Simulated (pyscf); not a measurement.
H₃C–In(OH)–SiH₃ -> H₃C–In [singlet] + silanol (HO–SiH₃), a 1,1-elimination (singlet surface; In–O, In–Si broken, O–Si formed). Optimised with ωB97X-D3(BJ)/def2-SVP in PySCF. Energies in kJ/mol from the reactant's lowest minimum found.

AM1 to PM7: differences of heats of formation from MOPAC, which are fitted to 298 K values and so differ in kind from electronic energies by zero-point and thermal terms. 

In single points PM6 puts the saddle at 31.7 kJ/mol and the reaction energy at -135.6 kJ/mol. Should these be trusted to within a few kcal/mol? Compare with ωB97M-D3(BJ)/def2-TZVP.

ωB97M-D3(BJ)/def2-TZVP gives ΔE‡ = 73.0 kJ/mol and ΔE = -26.8 kJ/mol. PM6 lies 41.2 kJ/mol under it in the barrier and 108.8 kJ/mol under it in the reaction energy, so on this step it does not hold to within 12.6 kJ/mol. ωB97M-D3(BJ)/def2-TZVP has limits of its own: ωB97X-D3(BJ) in the same basis puts the separated products above the reactant, not below it, so the sign of the reaction energy is not settled here, though both levels lie far above PM6. On the product side the descent ends in a bound adduct, 35.4 kJ/mol under the separated species and 104.7 kJ/mol under the saddle at ωB97X-D3(BJ)/def2-TZVP. At ωB97X-D3(BJ)/def2-TZVP the barrier from the zero used here is 81.8 kJ/mol. H₃C–In(OH)–SiH₃ lies 30.7 kJ/mol over its isomer H₃C–InH–SiH₂–OH (electronic energy, ωB97M-D3(BJ)/def2-TZVP). This is the saddle that the search found; another between the same sides may lie lower. In the def2 sets elements past Kr carry core potentials, without spin-orbit coupling.
